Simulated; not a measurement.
Born–Oppenheimer molecular dynamics of BClFH$_{3}$ (6 atoms, charge 0, multiplicity 1). It starts at the highest image of a converged band, a first-order saddle point between two minima.

All numbers below come from RKS r2SCAN/6-31G* in the program.

```
ensemble                      : NVE (velocity Verlet)
time step                     : 0.5 fs
steps asked                   : 200
starting velocities drawn for : 100 K
seed                          : 5562
```

First frame:

```xyz
6
Properties=species:S:1:pos:R:3
B 0.011 -0.179 0.031
F 0.005 0.143 1.538
H 1.056 0.102 -0.461
H -1.054 0.033 -0.454
Cl 0.076 -2.157 0.539
H 0.043 -1.057 1.618
```

Problem. What does the run give?

Solution. The run went to its last step.

- steps done: 200
- time covered: 100 fs
- mean temperature over the second half: 1464 K
- spread of the potential energy over the second half: 2.2 meV per atom
- mean potential energy of the second half above the start: -117.5 meV per atom

The conserved energy stayed within 0.025 meV per atom of its start (net change 0.00017 meV per atom), so the integration is sound. The system heated up, since it started high on the potential surface and ran downhill. A run of 0.1 ps of so small a system gives no equilibrium averages. The orbitals stay closed-shell, which can raise the energy where a bond breaks towards radicals; this wasn't checked here.

Problem. What happens to the structure?

Solution. The step under study would form B1–Cl5, F2–H6 and break B1–F2, Cl5–H6. These pairs go: B1–Cl5 2.04 → 4.02 Å, F2–H6 1.20 → 5.24 Å, B1–F2 1.54 → 1.33 Å, Cl5–H6 1.54 → 1.29 Å. In the last frame they stand as before the step (other bonds may differ from the relaxed reactants and products). It ends as BFH2 + ClH. Pairs count as bonded within 1.25 times the sum of covalent radii (0.12 Å more for H–H). The details hang on the random start.

Problem. How do temperature and energy run in time?

Solution. 
```csv
time (fs),T (K),potential energy less start (eV),conserved less start (meV/atom)
0.0,100,0.000,0.00
3.0,71,0.015,0.02
6.0,45,0.028,0.01
9.0,39,0.032,0.02
12.0,78,0.011,0.01
15.0,132,-0.016,0.02
18.0,235,-0.070,0.02
21.0,386,-0.148,0.02
24.0,587,-0.252,0.01
27.0,779,-0.351,-0.01
30.0,915,-0.421,0.00
33.0,1022,-0.477,0.00
36.0,1151,-0.543,0.00
39.0,1243,-0.591,-0.01
42.0,1243,-0.591,0.01
45.0,1266,-0.603,0.02
48.0,1340,-0.641,0.01
51.0,1428,-0.687,-0.01
54.0,1436,-0.691,0.00
57.0,1420,-0.682,0.02
60.0,1454,-0.700,0.01
63.0,1512,-0.730,-0.01
66.0,1496,-0.722,0.01
69.0,1467,-0.707,0.02
72.0,1475,-0.711,0.01
75.0,1493,-0.720,0.00
78.0,1482,-0.715,0.00
81.0,1459,-0.702,0.02
84.0,1477,-0.712,0.00
87.0,1478,-0.713,0.00
90.0,1449,-0.698,0.01
93.0,1424,-0.684,0.02
96.0,1465,-0.706,0.00
99.0,1474,-0.710,0.00
```

Run time: 5.8 min on 1 thread of Arm Neoverse V2, on a shared host, peak memory 0.1 GiB.
